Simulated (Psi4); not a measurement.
# HF/def2-SVP run of C2H2Cl2F2 (1,1-dichloro-2,2-difluoroethane)

Aim: the energy change on altering one bond length of C2H2Cl2F2 (1,1-dichloro-2,2-difluoroethane) at HF/def2-SVP, from 2 runs. 

The calculation is run with Psi4 1.11.

4 further runs of the same task are left out: 4 that didn't finish.

### Step 1. Starting point

The species is C2H2Cl2F2 (8 atoms), meant as a singlet with charge 0. SMILES: `FC(F)C(Cl)Cl`. Geometry: relaxed at PBE0-D4/def2-TZVP. This is one conformer, not always the lowest.

Bond lengths: F1–C2 1.348 Å, C2–F3 1.348 Å, C2–C4 1.524 Å, C4–Cl5 1.761 Å, C4–Cl6 1.761 Å, C2–H7 1.094 Å, C4–H8 1.089 Å. Some angles: F1–C2–F3 107.5°, F1–C2–C4 109.1°, F3–C2–C4 109.1°, C2–C4–Cl5 109.4°, C2–C4–Cl6 109.4°, Cl5–C4–Cl6 111.6°, F1–C2–H7 109.5°, F3–C2–H7 109.5°, C4–C2–H7 112.2°, C2–C4–H8 109.8°.

### Step 2. The energy at HF/def2-SVP

c2h2cl2f2.in

```
memory 2200 mb

molecule {
  F      0.408370    -1.137320     1.314790
  C      0.672870    -0.311460     0.282290
  F      1.286580    -1.040250    -0.671770
  C     -0.639670     0.230610    -0.271540
  Cl    -0.309580     1.248420    -1.669870
  Cl    -1.486960     1.117430     0.991650
  H      1.340900     0.487530     0.616660
  H     -1.272520    -0.594960    -0.592210
  symmetry c1
}

set {
  basis         def2-SVP
  puream        true
  e_convergence 1e-09
  d_convergence 1e-08
  scf_type      pk
}

e, wfn = energy('scf', return_wfn=True)
oeprop(wfn, 'QUADRUPOLE', 'WIBERG_LOWDIN_INDICES', 'DIPOLE')
```

Command:

```console
$ psi4 -n 1 c2h2cl2f2.in c2h2cl2f2.out
```

c2h2cl2f2.out:

```text
[...]
  Running in c1 symmetry.
[...]
  Nuclear repulsion =  380.494885379981667
[...]
  Multiplicity = 1
[...]
  Nalpha       = 33
  Nbeta        = 33
[...]
    Number of basis functions: 102
[...]
   @RHF iter   1: -1194.16958195532561   -2.47952e-01   4.05440e-03 DIIS/ADIIS
[...]
   @RHF iter  11: -1194.25192347654479   -1.63709e-11   8.57463e-09 DIIS
[...]
    Orbital Energies [Eh]
    ---------------------
    Doubly Occupied:
       1A   -104.819646     2A   -104.819608     3A    -26.324086
       4A    -26.324056     5A    -11.441216     6A    -11.381894
       7A    -10.583740     8A    -10.583725     9A     -8.058749
      10A     -8.058733    11A     -8.054973    12A     -8.054963
      13A     -8.054905    14A     -8.054897    15A     -1.667355
      16A     -1.598754    17A     -1.222998    18A     -1.112571
      19A     -1.008791    20A     -0.885538    21A     -0.809100
      22A     -0.785496    23A     -0.759948    24A     -0.691038
      25A     -0.679243    26A     -0.653848    27A     -0.619445
      28A     -0.598012    29A     -0.572083    30A     -0.487077
      31A     -0.486595    32A     -0.461558    33A     -0.457118
[...]
  @RHF Final Energy: -1194.25192347654479
   => Energetics <=
    Nuclear Repulsion Energy =            380.4948853799816675
    One-Electron Energy =               -2409.1501018014414512
    Two-Electron Energy =                 834.4032929449149378
    Total Energy =                      -1194.2519234765447891
[...]
 Multipole Moments:
 ------------------------------------------------------------------------------------
     Multipole            Electronic (a.u.)      Nuclear  (a.u.)        Total (a.u.)
 ------------------------------------------------------------------------------------
 L = 1.  Multiply by 2.5417464519 to convert [e a0] to [Debye]
 Dipole X            :          0.2330130           -0.3050282           -0.0720152
 Dipole Y            :         -0.1621590            0.3418579            0.1796988
 Dipole Z            :          0.0957259           -0.1188945           -0.0231687
 Magnitude           :                                                    0.1949735
 L = 2.  Multiply by 1.3450342976 to convert [e a0^2] to [Debye ang]
 Quadrupole XX       :       -251.5944742          217.0749034          -34.5195708
 Quadrupole XY       :        171.2765706         -168.6138155            2.6627552
[...]
```

It took 5.4 s on 1 thread of AMD EPYC 7R43 (Zen 3), shared host; peak memory 0.38 GiB.

### Step 3. The distorted shape: energy and gradient at HF/def2-SVP

c2h2cl2f2.xyz

```xyz
8
C2H2Cl2F2
F      0.012269    -2.358669     2.992755
C      0.276769    -1.532809     1.960255
F      0.890479    -2.261599     1.006195
C     -1.035771    -0.990739     1.406425
Cl    -0.309580     1.248420    -1.669870
Cl    -1.883061    -0.103919     2.669615
H      0.944799    -0.733819     2.294625
H     -1.668621    -1.816309     1.085755
```

run.py

```python
import numpy as np
from ase.calculators.psi4 import Psi4
from ase.io import read

mol = read('c2h2cl2f2.xyz')
calc = Psi4(atoms=mol, method='scf', basis='def2-SVP', memory='2200MB', num_threads=1, charge=0, multiplicity=1, label='calc')
calc.psi4.set_options({'puream': True, 'e_convergence': 1e-09, 'd_convergence': 1e-08, 'scf_type': 'pk'})
mol.calc = calc

forces = mol.get_forces()
print(f'energy: {mol.get_potential_energy():.6f} eV')
print('forces / eV A^-1')
print(np.round(forces, 5))
```

Command:

```console
$ python run.py
```

calc.dat, cut to the lines that bear on the results:

```text
[...]
  Running in c1 symmetry.
[...]
  Nuclear repulsion =  315.052269423299606
[...]
  Multiplicity = 1
[...]
  Nalpha       = 33
  Nbeta        = 33
[...]
    Number of basis functions: 102
[...]
   @RHF iter   1: -1193.81979984114923   -6.37816e-01   5.34570e-03 ADIIS/DIIS
[...]
   @RHF iter  21: -1194.02574270281411   -1.63709e-11   5.09471e-09 DIIS
[...]
  @RHF Final Energy: -1194.02574270281411
   => Energetics <=
    Nuclear Repulsion Energy =            315.0522694232996059
    One-Electron Energy =               -2277.5049666407294353
    Two-Electron Energy =                 768.4269545146156588
    Total Energy =                      -1194.0257427028141137
[...]
 Multipole Moments:
 ------------------------------------------------------------------------------------
     Multipole            Electronic (a.u.)      Nuclear  (a.u.)        Total (a.u.)
 ------------------------------------------------------------------------------------
 L = 1.  Multiply by 2.5417464519 to convert [e a0] to [Debye]
 Dipole X            :         -0.1705492           -0.4770933           -0.6476425
 Dipole Y            :         -1.0127678           -0.1886925           -1.2014603
 Dipole Z            :          1.8620972            0.6100085            2.4721057
 Magnitude           :                                                    2.8238722
[...]
  -Total Gradient:
     Atom            X                  Y                   Z
    ------   -----------------  -----------------  -----------------
       1        0.003631185940    -0.015769259626     0.020894569529
       2       -0.035274362161     0.002843006301     0.018860138467
       3        0.015031286006    -0.013958313034    -0.018010150494
       4        0.025337571066     0.011161328918    -0.069493500035
       5        0.005640496860     0.017909368134    -0.025239118821
       6       -0.019989816424     0.005170010205     0.043786564096
       7        0.003614954888     0.005979275428     0.000811084524
       8        0.002008683800    -0.013335416332     0.028390412736
[...]
```

Standard output:

```text
energy: -32491.095408 eV
forces / eV A^-1
[[-0.18672  0.81089 -1.07444]
 [ 1.81388 -0.14619 -0.96983]
 [-0.77294  0.71777  0.92612]
 [-1.30291 -0.57394  3.5735 ]
 [-0.29005 -0.92094  1.29785]
 [ 1.02792 -0.26585 -2.2516 ]
 [-0.18589 -0.30747 -0.04171]
 [-0.10329  0.68573 -1.45989]]
```

Wall time 9 s (1 thread of AMD EPYC 7R43 (Zen 3), shared host); peak memory 0.4 GiB.

### Step 4. Summary of results

Level: HF/def2-SVP.

```
                                                          quantity           value
                                         first shape: total energy  -1194.25192 Eh
                                        first shape: dipole moment          0.50 D
                                          first shape: HOMO energy       -12.44 eV
                                          first shape: LUMO energy         4.59 eV
                                        first shape: HOMO–LUMO gap        17.03 eV
                                     distorted shape: total energy  -1194.02574 Eh
                                    distorted shape: dipole moment          7.18 D
                                      distorted shape: HOMO energy        -8.67 eV
                                      distorted shape: LUMO energy        -3.78 eV
                                    distorted shape: HOMO–LUMO gap         4.88 eV
                         distorted shape: largest force on an atom      3.847 eV/Å
energy change with the C4–Cl5 bond stretched from 1.761 to 3.874 Å        6.155 eV
```

One bond (distorted shape) is far stretched, which a spin-restricted single reference describes badly; a broken-symmetry solution may lie lower. With the C4–Cl5 bond stretched from 1.761 to 3.874 Å the energy rises by 6.15 eV (142 kcal/mol). The first shape isn't relaxed at this level, so the change isn't measured from a minimum. A restricted reference can't describe the breaking bond well at this length.
